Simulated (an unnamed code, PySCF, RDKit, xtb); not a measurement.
# C3H5Cl+: a search for the lowest isomer

Task: start from the formula C3H5Cl+ (charge +1, odd number of electrons), draw up candidate structures, narrow them down in stages, and characterise the one that lies lowest at 298.15 K.

The funnel: GFN2-xTB relaxations, single points with a density functional, relaxations at B3LYP-D3(BJ)/def2-SVP, harmonic vibrations, and a last energy at a higher level. All values are calculated.

3 further runs of the same task are left out: 1 that didn't finish, 2 set aside as unsound or not needed.

### Step 1. Candidates

A program enumerates the bonding patterns with one Lewis structure each (two rings at most, one unusual centre or charged pair), with their diastereomers. O–O, O–halogen and N–halogen bonds and N–N–N chains are not drawn. That gives 5 candidates.

| label | SMILES | spin |
| --- | --- | --- |
| c170 | [CH2+]C[CH]Cl | doublet |
| c313 | [CH2+][CH]CCl | doublet |
| c412 | [CH2]C([CH2+])Cl | doublet |
| c606 | C[CH][CH+]Cl | doublet |
| c811 | [CH2+][C](C)Cl | doublet |

Candidates are built by distance geometry, with a force field where one applies, in up to four conformers (letters a to d). 3 starts with atoms placed at random are added, to find patterns that the rules miss.

### Step 2. Cheap relaxation of all starts

All 11 starts are relaxed the same way. One of them, c682 (atoms placed at random), in full:

The input, start.xyz:

```xyz
9
c682
C     -1.082030    -1.771860    -0.234540
C     -0.066810     0.056950    -1.392950
C     -0.317340    -0.203700     0.411980
Cl     1.796460    -0.737910     0.656690
H      1.230540    -1.687430    -0.102230
H      2.024650     0.597980     1.313560
H     -1.207990    -0.449470    -1.537040
H      0.328090    -0.924270     0.069250
H      0.598460     0.740390    -1.635380
```

Run with:

```console
$ xtb start.xyz --gfn 2 --opt --chrg 1 --uhf 1
```

Output (excerpt; [...] marks lines left out):

```text
* xtb version 6.7.1
[...]
          :  # basis functions                  27          :
[...]
          :  # electrons                        23          :
[...]
          :  Hamiltonian                  GFN2-xTB          :
[...]
          :  net charge                          1          :
          :  unpaired electrons                  1          :
[...]
   *** convergence criteria satisfied after 20 iterations ***
[...]
   *** GEOMETRY OPTIMIZATION CONVERGED AFTER 52 ITERATIONS ***
[...]
   *** convergence criteria satisfied after 3 iterations ***
[...]
         ::                     SUMMARY                     ::
         :::::::::::::::::::::::::::::::::::::::::::::::::::::
         :: total energy             -12.930330760162 Eh    ::
         :: gradient norm              0.001012866068 Eh/a0 ::
         :: HOMO-LUMO gap              3.825624447891 eV    ::
         ::.................................................::
         :: SCC energy               -13.126483002716 Eh    ::
         :: -> isotropic ES            0.105848479570 Eh    ::
         :: -> anisotropic ES         -0.028462540746 Eh    ::
         :: -> anisotropic XC          0.004960140765 Eh    ::
         :: -> dispersion             -0.003003242468 Eh    ::
         :: repulsion energy           0.196152242555 Eh    ::
         :: add. restraining           0.000000000000 Eh    ::
         :: total charge               1.000000000017 e     ::
         :::::::::::::::::::::::::::::::::::::::::::::::::::::
[...]
        12        1.0000           -0.5957022             -16.2099 (HOMO)
        13                         -0.4551131             -12.3843 (LUMO)
[...]
          | TOTAL ENERGY              -12.930330760162 Eh   |
          | GRADIENT NORM               0.001012866068 Eh/α |
          | HOMO-LUMO GAP               3.825624447891 eV   |
           -------------------------------------------------
[...]
```

### Step 3. The minima found

11 of the 11 relaxations converged; 2 ended on a minimum already found. 9 distinct structures remain:

| label | start | SMILES after | spin | energy (kcal/mol) | note |
| --- | --- | --- | --- | --- | --- |
| c606a | drawn | C[CH][CH+]Cl | doublet | 0.0 |  |
| c606b | drawn | C[CH][CH+]Cl | doublet | 2.1 |  |
| c811a | drawn | [CH2+][C](C)Cl | doublet | 5.0 |  |
| c412b | drawn | [Cl][CH]1[CH2][CH2]1 ‡ | doublet | 10.4 | bonds changed |
| c412a | drawn | [CH2+][CH]CCl | doublet | 17.8 | bonds changed |
| c170b | drawn | [CH2+]C[CH]Cl | doublet | 30.7 |  |
| c682 | random | [CH2][C][CH2].[ClH] ‡ | doublet | 35.7 | fell apart |
| c211 | random | [CH3][Cl].[CH][CH] ‡ | doublet | 50.8 | fell apart |
| c391 | random | [CH][CH2].[CH][ClH] ‡ | doublet | 143.5 | fell apart |

‡ marks the bonded skeleton alone, with all bonds drawn single: no Lewis structure was assigned that passes a check against the bond lengths.

GFN2-xTB has no spin polarisation, so it can't rank spin states and is rough for open shells.

### Step 4. Single points on the low minima

A choice of the minima (the low ones first, few conformers of a pattern, up to a cap) and the lowest that fell apart get a single point at r2SCAN-D4/def2-SVP on the tight-binding geometry, and one at HF/STO-3G for comparison. The first, c606a:

The input, input.yaml:

```yaml
crystal:
  periodic: [false, false, false]
  atoms:
    - {symbol: C, position_ang: [-1.142909, 1.333966, 0.069597]}
    - {symbol: C, position_ang: [-0.391741, 0.364821, 0.834602]}
    - {symbol: C, position_ang: [-0.461671, 0.264082, 2.206104]}
    - {symbol: Cl, position_ang: [0.410222, -0.857261, 3.072506]}
    - {symbol: H, position_ang: [-0.460989, 1.930298, -0.554698]}
    - {symbol: H, position_ang: [-1.772300, 1.982597, 0.672922]}
    - {symbol: H, position_ang: [-1.740496, 0.823757, -0.700475]}
    - {symbol: H, position_ang: [0.258384, -0.314175, 0.292214]}
    - {symbol: H, position_ang: [-1.103607, 0.929098, 2.778388]}
basis:
  gaussian:
    orbitals: def2-SVP
total_charge: 1
magnetization:
  spin_polarized: true
  initial_magnetization: 1
hamiltonian:
  xc: {name: r2SCAN}
  dispersion: d4
scf:
  lower_state_search: "off"
```

Run with:

```console
$ dft run input.yaml --threads 2 --pin off --max-ram 4350MiB --events-out events.jsonl --progress --plain --runs-dir runs
```

Output (excerpt; [...] marks lines left out):

```text
Warning: RAYON_NUM_THREADS=2 ignored (pool sized by the plan → 2); use --threads N
Functional definition: r2SCAN
  name "r2SCAN"
[...]
959 factors; their error is unknown
[...]
mean field -15696.53928773 eV, -576.8371793278 hartree, gradient 6.2e-6 eV, S^2 0.753155; 0 other end points of the search recorded, 0 dependent functions left out
reference -15696.53929587 eV, -576.8371796268 hartree; 20, 19 occupied and 65, 66 virtual orbitals, 959 factors
Total energy: -15696.57152758 eV, -576.8383641203 hartree
Checks for a lower state left out: stability, starts, cluster_reference, orbital_swaps, neighbouring_geometries, increment
```

Wall time 6.6 s (2 threads of AMD EPYC (Zen 3), shared host).

Relative energies in kcal/mol, each column from its lowest structure that stays in one piece:

| label | SMILES | spin | GFN2-xTB | HF/STO-3G | r2SCAN-D4/def2-SVP |
| --- | --- | --- | --- | --- | --- |
| c606a | C[CH][CH+]Cl | doublet | 0.0 | 2.2 | 0.0 |
| c606b | C[CH][CH+]Cl | doublet | 2.1 | 2.8 | 1.4 |
| c811a | [CH2+][C](C)Cl | doublet | 5.0 | 0.0 | 2.2 |
| c412a | [CH2+][CH]CCl | doublet | 17.8 | 11.7 | 17.3 |
| c412b | [Cl][CH]1[CH2][CH2]1 ‡ | doublet | 10.4 | 28.0 | 19.7 |
| c682 | [CH2][C][CH2].[ClH] ‡ | doublet | 35.7 | 53.8 | 35.8 |

‡ marks the bonded skeleton alone, with all bonds drawn single: no Lewis structure was assigned that passes a check against the bond lengths.

### Step 5. Relaxing the best candidates

5 candidates are relaxed at B3LYP-D3(BJ)/def2-SVP (chosen among the lowest in one piece). The first, c606a:

The input, input.yaml:

```yaml
crystal:
  periodic: [false, false, false]
  atoms:
    - symbol: C
      position_ang: [-1.142909, 1.333966, 0.069597]
    - symbol: C
      position_ang: [-0.391741, 0.364821, 0.834602]
    - symbol: C
      position_ang: [-0.461671, 0.264082, 2.206104]
    - symbol: Cl
      position_ang: [0.410222, -0.857261, 3.072506]
    - symbol: H
      position_ang: [-0.460989, 1.930298, -0.554698]
    - symbol: H
      position_ang: [-1.772300, 1.982597, 0.672922]
    - symbol: H
      position_ang: [-1.740496, 0.823757, -0.700475]
    - symbol: H
      position_ang: [0.258384, -0.314175, 0.292214]
    - symbol: H
      position_ang: [-1.103607, 0.929098, 2.778388]
basis:
  gaussian:
    orbitals: def2-SVP
total_charge: 1
magnetization:
  spin_polarized: true
  initial_magnetization: 1
hamiltonian:
  xc: {name: B3LYP}
  dispersion: d3bj
relax:
  f_tol: 0.003
```

Run with:

```console
$ dft run input.yaml --threads 2 --pin off --max-ram 4350MiB --events-out events.jsonl --progress --plain --runs-dir runs
```

Output (excerpt; [...] marks lines left out):

```text
Warning: RAYON_NUM_THREADS=2 ignored (pool sized by the plan → 2); use --threads N
[...]
Functional definition: B3LYP
  name "B3LYP"
[...]
944 factors; integrals over basis functions are off by at most 2.2e-4 eV
[...]
mean field -15699.81858518 eV, -576.9576912861 hartree, gradient 7.9e-5 eV, S^2 0.752044; 0 other end points of the search recorded, 0 dependent functions left out
[...]
Atom 4 at    -0.444850     1.940652    -0.564629 Å, force     0.000039    -0.001114     0.000829 eV/Å
Atom 5 at    -1.791282     2.006523     0.650907 Å, force    -0.000190    -0.000008    -0.000768 eV/Å
Atom 6 at    -1.750831     0.810275    -0.713725 Å, force     0.000497     0.000165     0.000709 eV/Å
Atom 7 at     0.270631    -0.329606     0.299528 Å, force    -0.000611     0.000668     0.000659 eV/Å
Atom 8 at    -1.102009     0.921704     2.828326 Å, force     0.000207    -0.000198     0.000016 eV/Å
Dipole moment:    -0.223595     0.316960    -0.443312 e Å
```

It took 55 s on 2 threads of AMD EPYC (Zen 3), shared host.

Energy change by step (eV): 0.0000, -0.0331, -0.0369, -0.0369, -0.0370, -0.0371.

After the run. Bond lengths: C1–C2 1.458 Å, C2–C3 1.404 Å, C3–Cl4 1.662 Å, C1–H5 1.112 Å, C1–H6 1.097 Å, C1–H7 1.112 Å, C2–H8 1.098 Å, C3–H9 1.097 Å. Some angles: C1–C2–C3 123.5°, C2–C3–Cl4 121.7°, C1–C2–H8 119.0°, C3–C2–H8 117.5°, C2–C1–H5 109.0°, C2–C1–H6 114.8°, C2–C1–H7 108.9°, C2–C3–H9 122.1°, Cl4–C3–H9 116.2°, H5–C1–H6 110.5°.

### Step 6. After refinement

| label | spin | r2SCAN-D4/def2-SVP (kcal/mol) | B3LYP-D3(BJ)/def2-SVP, relaxed (kcal/mol) | time |
| --- | --- | --- | --- | --- |
| c606a | doublet | 0.0 | 0.0 | 55 s |
| c606b | doublet | 1.4 | 1.4 | 54 s |
| c811a | doublet | 2.2 | 2.4 | 4.6 min |
| c412a | doublet | 17.3 | 15.0 | 1.7 min |
| c412b | doublet | 19.7 | 18.9 | 3.5 min |

c606a: Bond lengths: C1–C2 1.458 Å, C2–C3 1.404 Å, C3–Cl4 1.662 Å, C1–H5 1.112 Å, C1–H6 1.097 Å, C1–H7 1.112 Å, C2–H8 1.098 Å, C3–H9 1.097 Å. Some angles: C1–C2–C3 123.5°, C2–C3–Cl4 121.7°, C1–C2–H8 119.0°, C3–C2–H8 117.5°, C2–C1–H5 109.0°, C2–C1–H6 114.8°, C2–C1–H7 108.9°, C2–C3–H9 122.1°, Cl4–C3–H9 116.2°, H5–C1–H6 110.5°.

c606b: Bond lengths: C1–C2 1.462 Å, C2–C3 1.410 Å, C3–Cl4 1.663 Å, C1–H5 1.111 Å, C1–H6 1.111 Å, C1–H7 1.096 Å, C2–H8 1.098 Å, C3–H9 1.096 Å. Some angles: C1–C2–C3 125.8°, C2–C3–Cl4 122.8°, C1–C2–H8 119.8°, C3–C2–H8 114.4°, C2–C1–H5 110.3°, C2–C1–H6 110.3°, C2–C1–H7 112.6°, C2–C3–H9 121.3°, Cl4–C3–H9 116.0°, H5–C1–H6 103.5°.

c811a: Bond lengths: C1–C2 1.412 Å, C2–C3 1.474 Å, C2–Cl4 1.682 Å, C1–H5 1.095 Å, C1–H6 1.095 Å, C3–H7 1.107 Å, C3–H8 1.107 Å, C3–H9 1.097 Å. Some angles: C1–C2–C3 124.3°, C1–C2–Cl4 116.8°, C3–C2–Cl4 118.9°, C2–C1–H5 121.0°, C2–C1–H6 119.7°, C2–C3–H7 109.9°, C2–C3–H8 109.8°, C2–C3–H9 111.9°, H5–C1–H6 119.3°, H7–C3–H8 105.2°.

c412a: Bond lengths: C1–C2 1.483 Å, C2–C3 1.393 Å, C1–Cl4 1.831 Å, C1–H5 1.096 Å, C1–H6 1.096 Å, C2–H7 1.097 Å, C3–H8 1.095 Å, C3–H9 1.096 Å. Some angles: C1–C2–C3 122.8°, C2–C1–Cl4 90.9°, C1–C2–H7 117.4°, C3–C2–H7 119.7°, C2–C1–H5 115.5°, C2–C1–H6 116.6°, Cl4–C1–H5 109.0°, Cl4–C1–H6 108.8°, C2–C3–H8 120.4°, C2–C3–H9 121.4°.

### Step 7. Harmonic analysis of the finalists

The lowest few in one piece go on as finalists (c412a, c412b drop out). Harmonic vibrations at B3LYP-D3(BJ)/def2-SVP test each finalist and give the zero-point energy and the thermal terms. The first, c606a:

The input, input.yaml:

```yaml
basis:
  gaussian: {orbitals: def2-SVP}
crystal:
  periodic: [false, false, false]
  atoms:
    - {symbol: C, position_ang: [-1.150466, 1.344727, 0.054891]}
    - {symbol: C, position_ang: [-0.393442, 0.367829, 0.827644]}
    - {symbol: C, position_ang: [-0.463564, 0.263752, 2.226020]}
    - {symbol: Cl, position_ang: [0.420706, -0.868673, 3.062198]}
    - {symbol: H, position_ang: [-0.444850, 1.940652, -0.564629]}
    - {symbol: H, position_ang: [-1.791282, 2.006523, 0.650907]}
    - {symbol: H, position_ang: [-1.750831, 0.810275, -0.713725]}
    - {symbol: H, position_ang: [0.270631, -0.329606, 0.299528]}
    - {symbol: H, position_ang: [-1.102009, 0.921704, 2.828326]}
magnetization: {spin_polarized: true, initial_magnetization: 1}
phonons: {}
hamiltonian: {xc: {name: B3LYP}, dispersion: d3bj}
total_charge: 1
scf: {lower_state_search: "off"}
```

Run with:

```console
$ dft run input.yaml --threads 2 --pin off --max-ram 4350MiB --events-out events.jsonl --progress --plain --runs-dir runs
```

Output (excerpt; [...] marks lines left out):

```text
Warning: RAYON_NUM_THREADS=2 ignored (pool sized by the plan → 2); use --threads N
Functional definition: B3LYP
  name "B3LYP"
[...]
944 factors; integrals over basis functions are off by at most 2.5e-4 eV
[...]
mean field -15699.85750892 eV, -576.9591217073 hartree, gradient 6.3e-6 eV, S^2 0.752049; 0 other end points of the search recorded, 0 dependent functions left out
[...]
Atom 7 at     0.270631    -0.329606     0.299528 Å, force    -0.000624     0.000680     0.000673 eV/Å
Atom 8 at    -1.102009     0.921704     2.828326 Å, force     0.000199    -0.000184     0.000031 eV/Å
Dipole moment:    -0.223595     0.316960    -0.443311 e Å
Vibrations: 147.87 174.44 265.57 433.48 778.63 835.72 866.37 985.65 986.69 1171.80 1268.20 1276.12 1302.04 1377.40 1429.18 1552.84 2963.96 2996.55 3160.80 3172.36 3186.14 cm⁻¹, zero-point energy 1.880333 eV
Checks for a lower state left out: stability, starts, cluster_reference, orbital_swaps, neighbouring_geometries, increment
```

Run time: 5.3 min. Hardware: 2 threads of AMD EPYC (Zen 3), shared host.

### Step 8. c606b is a saddle point: moving off it

The lowest mode of c606b is imaginary, 175i cm⁻¹. The structure is pushed 0.25 Å along it and relaxed again.

The input, input.yaml:

```yaml
crystal:
  periodic: [false, false, false]
  atoms:
    - {symbol: C, position_ang: [-1.595718, 0.544343, -1.328522]}
    - {symbol: C, position_ang: [-1.342168, 1.576479, -0.330392]}
    - {symbol: C, position_ang: [-0.315598, 1.533082, 0.647006]}
    - {symbol: Cl, position_ang: [0.733023, 0.258601, 0.782611]}
    - {symbol: H, position_ang: [-0.639869, 0.146212, -1.791060]}
    - {symbol: H, position_ang: [-2.036887, -0.367416, -0.821338]}
    - {symbol: H, position_ang: [-2.335070, 0.883916, -2.112577]}
    - {symbol: H, position_ang: [-1.993290, 2.453095, -0.272348]}
    - {symbol: H, position_ang: [-0.182403, 2.343922, 1.366111]}
basis:
  gaussian: {orbitals: def2-SVP}
magnetization: {spin_polarized: true, initial_magnetization: 1}
relax: {f_tol: 0.003}
hamiltonian: {xc: {name: B3LYP}, dispersion: d3bj}
total_charge: 1
```

Run with:

```console
$ dft run input.yaml --threads 2 --pin off --max-ram 4350MiB --events-out events.jsonl --progress --plain --runs-dir runs
```

Output (excerpt; [...] marks lines left out):

```text
Warning: RAYON_NUM_THREADS=2 ignored (pool sized by the plan → 2); use --threads N
[...]
Functional definition: B3LYP
  name "B3LYP"
[...]
946 factors; integrals over basis functions are off by at most 2.7e-4 eV
[...]
mean field -15699.75100165 eV, -576.9552076371 hartree, gradient 8.3e-6 eV, S^2 0.751956; 0 other end points of the search recorded, 0 dependent functions left out
[...]
Atom 4 at    -0.778140    -0.235369    -1.430566 Å, force     0.000117     0.000094    -0.000089 eV/Å
Atom 5 at    -2.553288    -0.050293    -1.099103 Å, force    -0.000289    -0.000069     0.000128 eV/Å
Atom 6 at    -1.809391     1.020383    -2.239649 Å, force    -0.000066     0.000082    -0.000253 eV/Å
Atom 7 at    -2.172999     2.203392    -0.049797 Å, force     0.000093     0.000186    -0.000180 eV/Å
Atom 8 at    -0.204698     2.355791     1.373111 Å, force    -0.000128    -0.000261     0.000147 eV/Å
Dipole moment:    -0.549184     0.285771    -0.089272 e Å
```

Wall time 3.8 min (2 threads of AMD EPYC (Zen 3), shared host).

The energy changes by -1.41 kcal/mol.

### Step 9. Zero-point energy and free-energy terms

At 298.15 K and 1 atm, ideal gas, rigid rotor and harmonic oscillator:

| label | SMILES | spin | point group | lowest mode (cm⁻¹) | zero-point (kcal/mol) | G − E (kcal/mol) |
| --- | --- | --- | --- | --- | --- | --- |
| c606b | C[CH][CH+]Cl | doublet | Cs | 131 | 43.5 | 25.4 |
| c606a | C[CH][CH+]Cl | doublet | Cs | 148 | 43.4 | 25.3 |
| c811a | [CH2+][C](C)Cl | doublet | Cs | 40 | 43.0 | 24.4 |

### Step 10. Last filter: a higher level

Each finalist gets a single point at CCSD(T)/def2-SVP + MP2/def2-TZVPP - MP2/def2-SVP.

c606b, CCSD(T)/def2-SVP:

The input, input.yaml:

```yaml
crystal:
  periodic: [false, false, false]
  atoms:
    - {symbol: C, position_ang: [-1.595838, 0.480967, -1.291277]}
    - {symbol: C, position_ang: [-1.385417, 1.460348, -0.235001]}
    - {symbol: C, position_ang: [-0.261003, 1.575949, 0.604855]}
    - {symbol: Cl, position_ang: [1.052794, 0.561066, 0.506918]}
    - {symbol: H, position_ang: [-0.778140, -0.235369, -1.430566]}
    - {symbol: H, position_ang: [-2.553288, -0.050293, -1.099103]}
    - {symbol: H, position_ang: [-1.809391, 1.020383, -2.239649]}
    - {symbol: H, position_ang: [-2.172999, 2.203392, -0.049797]}
    - {symbol: H, position_ang: [-0.204698, 2.355791, 1.373111]}
basis:
  gaussian:
    orbitals: def2-SVP
scf:
  omitted_lower_state_checks: [cluster_reference]
correlation:
  method: ccsd_t
  frozen_orbitals: {C: 1, H: 0, Cl: 5}
total_charge: 1
magnetization:
  spin_polarized: true
  initial_magnetization: 1
```

Run with:

```console
$ dft run input.yaml --threads 2 --pin off --max-ram 4350MiB --events-out events.jsonl --progress --plain --runs-dir runs
```

Output (excerpt; [...] marks lines left out):

```text
Warning: RAYON_NUM_THREADS=2 ignored (pool sized by the plan → 2); use --threads N
Functional definition: HF
  name "HF"
[...]
861 factors; integrals over basis functions are off by at most 1.5e-3 eV
[...]
mean field -15658.94006654 eV, -575.4554334346 hartree, gradient 8.7e-6 eV, S^2 0.756564; 1 other end points of the search recorded, 0 dependent functions left out
8 core orbitals not correlated: weight in the atoms' cores, before any rotation towards them, 1.000 or more for the frozen orbitals, at most 0.000 for the correlated occupied ones
reference -15658.94006654 eV, -575.4554334346 hartree; 12, 11 occupied and 65, 66 virtual orbitals, 861 factors
second order -13.92406379 eV of doubles, -0.00000000 eV of singles
cycle   1  -14.79220172 eV  change   -8.7e-1 eV  update   1.0e-1
[...]
cycle  12  -15.32212505 eV  change   -5.5e-6 eV  update   1.2e-5
perturbative correction -0.49949843 eV, -0.0183562288 hartree
Total energy: -15674.76169002 eV, -576.0368673733 hartree
Checks for a lower state left out: cluster_reference
```

Run time: 28 s. Hardware: 2 threads of AMD EPYC (Zen 3), shared host; peak memory 0.54 GiB.

### Step 11. c606b at MP2/def2-TZVPP

The input, input.yaml:

```yaml
crystal:
  periodic: [false, false, false]
  atoms:
    - symbol: C
      position_ang: [-1.595838, 0.480967, -1.291277]
    - symbol: C
      position_ang: [-1.385417, 1.460348, -0.235001]
    - symbol: C
      position_ang: [-0.261003, 1.575949, 0.604855]
    - symbol: Cl
      position_ang: [1.052794, 0.561066, 0.506918]
    - symbol: H
      position_ang: [-0.778140, -0.235369, -1.430566]
    - symbol: H
      position_ang: [-2.553288, -0.050293, -1.099103]
    - symbol: H
      position_ang: [-1.809391, 1.020383, -2.239649]
    - symbol: H
      position_ang: [-2.172999, 2.203392, -0.049797]
    - symbol: H
      position_ang: [-0.204698, 2.355791, 1.373111]
basis:
  gaussian: {orbitals: def2-TZVPP}
total_charge: 1
magnetization: {spin_polarized: true, initial_magnetization: 1}
correlation: {method: mp2, frozen_orbitals: {C: 1, H: 0, Cl: 5}}
```

Run with:

```console
$ dft run input.yaml --threads 2 --pin off --max-ram 4350MiB --events-out events.jsonl --progress --plain --runs-dir runs
```

Output (excerpt; [...] marks lines left out):

```text
Warning: RAYON_NUM_THREADS=2 ignored (pool sized by the plan → 2); use --threads N
Functional definition: HF
  name "HF"
[...]
1206 factors; integrals over basis functions are off by at most 1.1e-3 eV
[...]
mean field -15666.87974889 eV, -575.7472113791 hartree, gradient 2.6e-6 eV, S^2 0.759632; 1 other end points of the search recorded, 0 dependent functions left out
8 core orbitals not correlated: weight in the atoms' cores, before any rotation towards them, 1.000 or more for the frozen orbitals, at most 0.000 for the correlated occupied ones
reference -15666.87974889 eV, -575.7472113791 hartree; 12, 11 occupied and 185, 186 virtual orbitals, 1206 factors
second order -17.50561857 eV of doubles, -0.00000000 eV of singles
Total energy: -15684.38536745 eV, -576.3905309957 hartree
```

It took 18 s on 2 threads of AMD EPYC (Zen 3), shared host; peak memory 0.47 GiB.

(Continued in part 2 of 2.)
